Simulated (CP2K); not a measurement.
**PBE/DZVP-MOLOPT-SR-GTH (core potential) run of SiH2O2 (SMILES O[Si]O)**

What is the vertical ionisation energy of SiH2O2 at PBE/DZVP-MOLOPT-SR-GTH (core potential)? 

Program for the calculation: CP2K 2026.2.

2 further runs of the same task are left out: 2 set aside as unsound or not needed.

### Step 1. The structure to begin with

SiH2O2: 5 atoms, total charge 0, spin state singlet. SMILES: `O[Si]O`. The coordinates come from a PBE0-D4/def2-TZVP relaxation. This is one conformer, not always the lowest.

Bond lengths: O1–Si2 1.642 Å, Si2–O3 1.663 Å, O1–H4 0.964 Å, O3–H5 0.960 Å. Angles: O1–Si2–O3 99.4°, Si2–O1–H4 117.5°, Si2–O3–H5 116.1°.

### Step 2. The energy at PBE/DZVP-MOLOPT-SR-GTH (core potential)

File molecule.xyz:

```xyz
5

O     -1.443200    -0.105600    -0.275000
Si    -0.212000    -0.791300     0.567700
O      1.036000     0.187500     0.068600
H     -1.231900     0.648900    -0.836100
H      1.901100    -0.013100     0.433400
```

File molecule.inp:

```
&GLOBAL
  PROJECT_NAME molecule
  RUN_TYPE ENERGY
  PRINT_LEVEL MEDIUM
&END
&FORCE_EVAL
  METHOD QS
  &DFT
    BASIS_SET_FILE_NAME BASIS_MOLOPT
    POTENTIAL_FILE_NAME GTH_POTENTIALS
    &QS
      METHOD GPW
      EPS_DEFAULT 1.0E-10
    &END
    &MGRID
      CUTOFF 400
      REL_CUTOFF 50
      NGRIDS 4
    &END
    &POISSON
      PERIODIC NONE
      POISSON_SOLVER MULTIPOLE
    &END
    &SCF
      SCF_GUESS ATOMIC
      EPS_SCF 1.0E-06
      MAX_SCF 80
      ADDED_MOS 10
      &DIAGONALIZATION
        ALGORITHM STANDARD
      &END
      &MIXING
        METHOD PULAY_MIXING
        ALPHA 0.3
        NBUFFER 4
      &END
    &END
    &XC
      &XC_FUNCTIONAL PBE
      &END
    &END
    &PRINT
      &MOMENTS
        PERIODIC F
        REFERENCE COM
        MAX_MOMENT 1
      &END
      &MO ON
        ENERGIES T
        OCCUPATION_NUMBERS T
        NDIGITS 6
        &EACH
          QS_SCF 0
        &END
        ADD_LAST NUMERIC
      &END
      &HIRSHFELD OFF
      &END
    &END
  &END
  &SUBSYS
    &CELL
      ABC 10.3 8.4 8.4
      PERIODIC NONE
    &END
    &TOPOLOGY
      COORD_FILE_NAME molecule.xyz
      COORD_FILE_FORMAT XYZ
      &CENTER_COORDINATES
      &END
    &END
    &KIND O
      BASIS_SET DZVP-MOLOPT-SR-GTH-q6
      POTENTIAL GTH-PBE-q6
    &END
    &KIND Si
      BASIS_SET DZVP-MOLOPT-SR-GTH-q4
      POTENTIAL GTH-PBE-q4
    &END
    &KIND H
      BASIS_SET DZVP-MOLOPT-SR-GTH-q1
      POTENTIAL GTH-PBE-q1
    &END
  &END
&END
```

Started as:

```
$ OMP_NUM_THREADS=1 cp2k.psmp -i molecule.inp > molecule.out 2>&1
```

Standard output:

```text
CP2K| version string:                                       CP2K version 2026.2
[...]
 GLOBAL| Method name                                                        CP2K
[...]
 GLOBAL| Run type                                                         ENERGY
[...]
 DFT| Spin restricted Kohn-Sham (RKS) calculation                            RKS
 DFT| Multiplicity                                                             1
[...]
 DFT| Charge                                                                   0
[...]
 FUNCTIONAL| PBE:
 QS| Method:                                                                 GPW
[...]
 QS| Density cutoff [a.u.]:                                                200.0
[...]
 QS| Relative density cutoff [a.u.]:                                        25.0
[...]
                             - Atoms:                                          5
[...]
                             - Spherical basis functions:                     49
[...]
 Number of electrons:                                                         18
[...]
     1 NoMix/Diag. 0.30E+00    0.7     0.71385412       -36.8938598748 -3.69E+01
[...]
    19 Pulay/Diag. 0.30E+00    0.8     0.00000090       -37.1929800591  9.72E-06
  *** SCF run converged in    19 steps ***
[...]
  Overlap energy of the core charge distribution:               0.00000006656946
  Self energy of the core charge distribution:                -96.13135450387755
  Core Hamiltonian energy:                                     27.15591676659101
  Hartree energy:                                              40.73323862105264
  Exchange-correlation energy:                                 -8.95078100944078
  Total energy:                                               -37.19298005910522
[...]
                     Mulliken Population Analysis
 #  Atom  Element  Kind  Atomic population                           Net charge
       1     O        1          6.369442                             -0.369442
       2     Si       2          3.561028                              0.438972
       3     O        1          6.376974                             -0.376974
       4     H        3          0.837719                              0.162281
       5     H        3          0.854837                              0.145163
 # Total charge                             18.000000                  0.000000
[...]
  Dipole moment [Debye]
    X=  0.1656197E+01 Y=  0.5668212E+00 Z= -0.7239661E-01  Total=      1.7520033
 ENERGY| Total FORCE_EVAL ( QS ) energy [hartree]            -37.192980059105224
[...]
```

Run time: 17 s. Hardware: 1 thread of Arm Neoverse V2, shared host; peak memory 0.86 GiB.

### Step 3. The doublet cation

File gas.inp:

```
&FORCE_EVAL
    METHOD QUICKSTEP
    &DFT
        BASIS_SET_FILE_NAME BASIS_MOLOPT
        POTENTIAL_FILE_NAME GTH_POTENTIALS
        CHARGE 1
        MULTIPLICITY 2
        UNRESTRICTED_KOHN_SHAM T
        &QS
            METHOD GPW
            EPS_DEFAULT 1.0E-10
        &END QS
        &MGRID
            CUTOFF 400
            REL_CUTOFF 50
            NGRIDS 4
        &END MGRID
        &POISSON
            PERIODIC NONE
            POISSON_SOLVER MULTIPOLE
        &END POISSON
        &SCF
            SCF_GUESS ATOMIC
            EPS_SCF 1.0E-06
            MAX_SCF 50
            &OT
                MINIMIZER DIIS
                PRECONDITIONER FULL_ALL
            &END OT
            &OUTER_SCF
                EPS_SCF 1.0E-06
                MAX_SCF 8
            &END OUTER_SCF
        &END SCF
        &XC
            &XC_FUNCTIONAL PBE
            &END XC_FUNCTIONAL
        &END XC
        &PRINT
            &MOMENTS
                PERIODIC F
                REFERENCE COM
                MAX_MOMENT 1
            &END MOMENTS
            &MO_CUBES
                NLUMO 3
                NHOMO -1
                WRITE_CUBE F
            &END MO_CUBES
            &HIRSHFELD OFF
            &END HIRSHFELD
        &END PRINT
    &END DFT
    ! atoms, cell and kinds
    &SUBSYS
        &CELL
            ABC 10.3 8.4 8.4
            PERIODIC NONE
        &END CELL
        &COORD
            O      3.477850     4.165600     4.059200
            Si     4.709050     3.479900     4.901900
            O      5.957050     4.458700     4.402800
            H      3.689150     4.920100     3.498100
            H      6.822150     4.258100     4.767600
        &END COORD
        &KIND O
            BASIS_SET DZVP-MOLOPT-SR-GTH-q6
            POTENTIAL GTH-PBE-q6
        &END KIND
        &KIND Si
            BASIS_SET DZVP-MOLOPT-SR-GTH-q4
            POTENTIAL GTH-PBE-q4
        &END KIND
        &KIND H
            BASIS_SET DZVP-MOLOPT-SR-GTH-q1
            POTENTIAL GTH-PBE-q1
        &END KIND
    &END SUBSYS
&END FORCE_EVAL
&GLOBAL
    PROJECT_NAME gas
    RUN_TYPE ENERGY
    PRINT_LEVEL MEDIUM
&END GLOBAL
```

Started as:

```
$ OMP_NUM_THREADS=1 cp2k.psmp -i gas.inp > gas.out 2>&1
```

Standard output:

```text
CP2K| version string:                                       CP2K version 2026.2
[...]
 GLOBAL| Method name                                                        CP2K
[...]
 GLOBAL| Run type                                                         ENERGY
[...]
 DFT| Spin unrestricted (spin-polarized) Kohn-Sham calculation               UKS
 DFT| Multiplicity                                                             2
[...]
 DFT| Charge                                                                   1
[...]
 FUNCTIONAL| PBE:
 QS| Method:                                                                 GPW
[...]
 QS| Density cutoff [a.u.]:                                                200.0
[...]
 QS| Relative density cutoff [a.u.]:                                        25.0
[...]
                             - Atoms:                                          5
[...]
                             - Spherical basis functions:                     49
[...]
 Number of electrons:                                                          9
[...]
     1 OT DIIS     0.15E+00    1.2     0.19110769       -33.9550041036 -3.40E+01
[...]
     7 OT DIIS     0.15E+00    1.3     0.00000029       -36.8535899547 -2.75E-10
  *** SCF run converged in     7 steps ***
[...]
  Overlap energy of the core charge distribution:               0.00000006656946
  Self energy of the core charge distribution:                -96.13135450387755
  Core Hamiltonian energy:                                     26.69289039316912
  Hartree energy:                                              41.21774518366839
  Exchange-correlation energy:                                 -8.63287109424498
  Total energy:                                               -36.85358995471555
[...]
                     Mulliken Population Analysis
 #  Atom  Element  Kind  Atomic population (alpha,beta) Net charge  Spin moment
       1     O        1         3.131335     3.091301    -0.222635     0.040034
       2     Si       2         1.893005     1.122640     0.984355     0.770366
       3     O        1         3.184962     2.998203    -0.183165     0.186759
       4     H        3         0.396951     0.384593     0.218456     0.012357
       5     H        3         0.393747     0.403263     0.202990    -0.009516
 # Total charge and spin        9.000000     8.000000     1.000000     1.000000
[...]
  Dipole moment [Debye]
    X=  0.2016284E+01 Y= -0.1399320E+01 Z=  0.1603148E+01  Total=      2.9314812
[...]
 HOMO - LUMO gap [eV] :    2.237333
 ENERGY| Total FORCE_EVAL ( QS ) energy [hartree]            -36.853589954715552
[...]
```

Run time: 75 s. Hardware: 1 thread of Arm Neoverse V2, shared host; peak memory 0.8 GiB.

### Step 4. Results

Level: PBE/DZVP-MOLOPT-SR-GTH (core potential).

| quantity | value |
| --- | --- |
| singlet SiH2O2: total energy | -37.19298 Eh |
| singlet SiH2O2: dipole moment | 1.75 D |
| singlet SiH2O2: HOMO energy | -5.53 eV |
| singlet SiH2O2: LUMO energy | -1.65 eV |
| singlet SiH2O2: HOMO–LUMO gap | 3.88 eV |
| doublet cation: total energy | -36.85359 Eh |
| doublet cation: HOMO energy (highest over α and β) | -14.75 eV |
| doublet cation: LUMO energy (lowest over α and β) | -12.57 eV |
| doublet cation: ⟨S²⟩ | 0.755 |
| vertical ionisation energy (to the doublet cation) | 9.235 eV |

**Reading.** Removing an electron at fixed nuclei costs 9.24 eV (891 kJ/mol). The negative HOMO energy of the first species, 5.53 eV, lies 3.70 eV below that difference.
